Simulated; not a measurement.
Pulling on the C2–F1 bond in CF4 (SMILES FC(F)(F)F) (multiplicity 1 held, fragments rigid). Energies count from the point at 1.326 Å.
Geometry at that point (charge 0, multiplicity 1):
```
atom    x (Å)    y (Å)    z (Å)
----  -------  -------  -------
F     -0.0509  -1.0357  -0.8265
C      0.0000   0.0000   0.0000
F     -0.1366   1.1238  -0.6906
F     -0.9800  -0.0948   0.8883
F      1.1674   0.0067   0.6288
```

Signs of static correlation in cc-pVTZ, from runs.

| R (Å) | T1 of restricted CCSD | ⟨S²⟩ of UHF | largest double amplitude of restricted CCSD |
|---|---|---|---|
| 1.061 | 0.010 | 0.000 | 0.029 |
| 1.193 | 0.010 | 0.000 | 0.023 |
| 1.326 | 0.011 | 0.000 | 0.024 |
| 1.459 | 0.012 | 0.000 | 0.032 |
| 1.591 | 0.012 | 0.000 | … |
| 1.790 | 0.014 | 0.155 | 0.117 |
| 1.989 | 0.017 | 0.650 | 0.164 |
| 2.321 | 0.028 | 0.909 | 0.253 |
| 2.652 | 0.045 | 0.979 | 0.375 |
| 3.050 | 0.067 | 1.001 | … |
| 3.580 | 0.086 | 1.008 | 0.769 |
| 4.243 | 0.093 | 1.008 | 0.893 |

Problem. Some entries are withheld; supply them.

Solution. 
- 1.591, largest double amplitude of restricted CCSD: 0.070
- 3.050, largest double amplitude of restricted CCSD: 0.558

Doubts at one or more of the structures used: a restricted determinant that unrestricted orbitals would lower (R-CCSD(T)/cc-pVTZ); other coupled-cluster roots lie near (R-CCSD(T)/cc-pVTZ); T1 above 0.05 (R-CCSD(T)/cc-pVTZ, U-CCSD(T)/cc-pVTZ); a spin-contaminated determinant (U-CCSD(T)/cc-pVTZ).
